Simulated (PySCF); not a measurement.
Delta-SCF ions had no search for a lower state. Excitations are Tamm–Dancoff values on a coarser integration grid. The basis has no diffuse functions, so Rydberg states are missing or too high.

# C₄H₆, SMILES `C=CC=C` (C–C–C–C torsion 180°) (charge 0, multiplicity 1)

Level of theory: PBE-D3(BJ)/def2-TZVP // B3LYP-D3(BJ)/def2-TZVP run with PySCF.

HOMO: -5.84 eV
dipole moment: 0.00 D
HOMO–LUMO gap: 4.02 eV
LUMO: -1.82 eV
S1 excitation (TDA): 6.24 eV
S1 oscillator strength: 0.947
brightest of the four lowest singlets (TDA): 6.24 eV
T1 excitation (TDA): 3.23 eV
S1–T1 gap (TDA): 3.01 eV
vertical ionisation energy (Delta-SCF): 8.91 eV
total energy: -155.8352 Ha
cost: about 60 core-seconds (a rough figure)

```xyz
10

C     -1.8165     0.3038    -0.0918
C     -0.5030     0.4798    -0.2441
C      0.5030    -0.4798     0.1736
C      1.8165    -0.3038     0.0213
H     -2.2148    -0.5940     0.3666
H     -2.5319     1.0463    -0.4183
H     -0.1357     1.3914    -0.7077
H      0.1357    -1.3914     0.6372
H      2.5319    -1.0463     0.3477
H      2.2148     0.5940    -0.4371
```
